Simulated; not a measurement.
Program: an electronic-structure code.

C3H6FN (`CCC(=N)F`). Charge 0, multiplicity 1. All single points use the PBE0-D4/def2-TZVP geometry. It is one conformer, not always the lowest.

```xyz
11

C    -0.434   -1.349    0.073
C     0.622   -0.254    0.190
C     0.103    1.081   -0.206
N     0.005    2.083    0.529
F    -0.279    1.103   -1.508
H    -0.011   -2.312    0.364
H    -0.803   -1.435   -0.950
H    -1.284   -1.141    0.727
H     0.990   -0.168    1.211
H     1.473   -0.490   -0.458
H    -0.383    2.880    0.027
```

(1) What is the dipole moment at r2SCAN/def2-TZVPP? (Best estimate.)

(2) And with PBE, B3LYP, ωB97M-V? (An estimate is asked.)

(3) Give the Mulliken charges with r2SCAN, B3LYP, PBE in def2-TZVPP. (An estimate is asked.)

Results:

(1) The calculation gave: 1.32 D, with components (0.13, -1.25, -0.41) D in this frame, pointing from negative to positive charge.

(2) The calculation gave: PBE 1.25 D, B3LYP 1.28 D, ωB97M-V 1.27 D.

(3) The calculation gave: 
```tsv
atom	r2SCAN	B3LYP	PBE
C1	-0.15	-0.26	-0.26
C2	0.02	-0.06	-0.06
C3	0.21	0.17	0.10
N4	-0.30	-0.25	-0.23
F5	-0.20	-0.21	-0.16
H6	0.05	0.09	0.09
H7	0.06	0.10	0.10
H8	0.06	0.09	0.09
H9	0.05	0.09	0.09
H10	0.04	0.08	0.09
H11	0.16	0.16	0.16
```

B3LYP here is the variant with VWN-RPA as its local correlation; programs differ in this.

Wall times of runs on this molecule (11 atoms): PBE0-D4/def2-TZVPP single point, 2.1 s; B97M-V/def2-TZVPP single point, 7 s; wB97M-V/def2-TZVPP single point, 8.5 s; PBE0-D4/def2-TZVP relaxation, 24 s; PBE0-D4/def2-TZVP vibrational analysis, 2 min. They ran on 4 threads of Arm Neoverse V1. The hosts were shared, so the times are rough. The program was a development build.
